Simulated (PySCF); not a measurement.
## Electric properties by functional and basis

Species: β–propiolactone, C₃H₄O₂.
SMILES: `O=C1OCC1`

PySCF, dipoles from the SCF density, polarisabilities from static response with core orbitals frozen. Geometry: PBE0-D3(BJ)/def2-SVP; no solvent, vibrations or thermal averaging.

Reference dipole: 4.180 D (measured, gas; NIST CCCBDB Release 22 (SRD 101), experimental dipoles). The anisotropy is √(½[(α1 − α2)² + (α2 − α3)² + (α3 − α1)²]).

```csv
level,μ (D),error (%),α (au),anisotropy (au)
LDA/def2-SVPD,4.241,+1.5,42.82,17.01
PBE/def2-SVPD,4.127,-1.3,42.59,16.96
B3LYP/def2-SVPD,4.335,+3.7,41.17,16.00
PBE0/def2-SVPD,4.321,+3.4,40.64,15.76
BHandHLYP/def2-SVPD,4.554,+8.9,39.39,14.92
CAM-B3LYP/def2-SVPD,4.443,+6.3,40.55,15.50
wB97X-D/def2-SVPD,4.400,+5.3,40.46,15.42
LC-wPBE/def2-SVPD,4.422,+5.8,39.67,15.17
HF/def2-SVPD,4.833,+15.6,37.62,13.65
PBE0/6-31G*,4.079,-2.4,33.29,14.96
PBE0/def2-SVP,4.085,-2.3,33.51,14.67
PBE0/def2-TZVP,4.197,+0.4,38.79,15.85
```

For the dipole, the smallest error is 0.4% (PBE0/def2-TZVP) and the largest 15.6% (HF/def2-SVPD). The dipole runs from 4.08 D (PBE0/6-31G*) to 4.83 D (HF/def2-SVPD). No reference polarisability is at hand; against PBE0 in the largest diffuse basis at hand (def2-SVPD) the other PBE0 rows deviate by 6-31G* -18%, def2-SVP -18%, def2-TZVP -5%. In one basis (def2-SVPD) the functionals order the polarisability from HF (lowest) to LDA (highest), a spread of 14%. With PBE0 the polarisability is 35.20 au without diffuse functions (mean of 6-31G*, def2-SVP and def2-TZVP) and 40.64 au with them (def2-SVPD). Measured values can belong to vibrating molecules; the computed ones are for one fixed geometry.

Run times: 12 timed runs behind this (inputs of 9 atoms) took 5.9 to 57 s of wall time each (median 38 s), on one thread of Intel Xeon Platinum 8375C (where recorded). Among them: TDDFT PBE0/6-31G*, 5.9 s; TDDFT PBE0/def2-SVP, 7.3 s; TDDFT BHandHLYP/def2-SVPD, 33 s; TDDFT CAM-B3LYP/def2-SVPD, 40 s; TDDFT PBE0/def2-SVPD, 43 s; TDDFT LC-wPBE/def2-SVPD, 57 s. This isn't a like-for-like benchmark. Some hosts were shared, so the times are rough.
